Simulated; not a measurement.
## SiMo3: computed property card

SiMo$_{3}$:
```yaml
crystal:
  lattice:
    - [4.83265, 0.00000, 0.00000]
    - [0.00000, 4.83265, 0.00000]
    - [0.00000, 0.00000, 4.83265]
  atoms:
    - { symbol: Mo, position: [0.25000, 0.00000, 0.50000] }
    - { symbol: Mo, position: [0.50000, 0.75000, 0.00000] }
    - { symbol: Mo, position: [0.75000, 0.00000, 0.50000] }
    - { symbol: Mo, position: [0.50000, 0.25000, 0.00000] }
    - { symbol: Mo, position: [0.00000, 0.50000, 0.75000] }
    - { symbol: Mo, position: [0.00000, 0.50000, 0.25000] }
    - { symbol: Si, position: [0.00000, 0.00000, 0.00000] }
    - { symbol: Si, position: [0.50000, 0.50000, 0.50000] }
```

Space group Pm-3n (No. 223), A15 (Cr3Si type); conventional cell a = b = c = 4.833 Å, α = β = γ = 90.00°.

Method: the unnamed program at the LDA level (PAW). Structure relaxed to zero pressure with the same functional. Other levels are named where they apply.

### Cell and energy

- Volume per atom = 14.11 Å³
- Density = 9.30 g/cm³
- Formation energy from the elements (no fitted shifts) = -0.37 eV/atom

### Electronic structure

Electronic character: metallic (no gap)
Density of states at the Fermi level: 0.42 states/eV per atom (mean over ±0.08 eV)

### Mechanics

- Bulk modulus (Birch–Murnaghan fit) = 279 GPa
- Pressure derivative B′ = 4.3
- Elastic constants (relaxed ions, GPa) = C11 = 520, C12 = 159, C44 = 122
- Mechanical stability = stable (all eigenvalues of C positive)
- Hill bulk and shear moduli = 279 and 143 GPa
- Young's modulus = 366 GPa
- Poisson's ratio = 0.28
- Debye temperature from the elastic constants = 538 K

### Phonons

- Highest zone-centre frequency: 343 cm^-1
- Zone-centre stability: no imaginary mode at Γ

Measured values beside these (the calculation is for a static lattice, so differences also hold thermal and zero-point effects unless the basis says static lattice):

```tsv
quantity	measured	LDA	basis and source
ΔH_f (eV/atom)	-0.32	-0.37	room temperature; 298 K; as given in CRC Handbook of Chemistry and Physics, Standard Thermodynamic Properties of Chemical Substances
```

The cell was relaxed with LDA under the symmetry of its start. No spin polarisation was allowed. As this level gives no gap, shear constants depend on the k-mesh and smearing (Fermi–Dirac, 0.1 eV here). As this level gives no gap, phonon frequencies hold no LO–TO term and depend on the k-mesh and smearing (Fermi–Dirac, 0.1 eV here). The references are the lowest solids computed at this level, not always the standard phases. Spin–orbit coupling is left out wherever it is not named.

Potentials: the later of the program's two PAW sets.
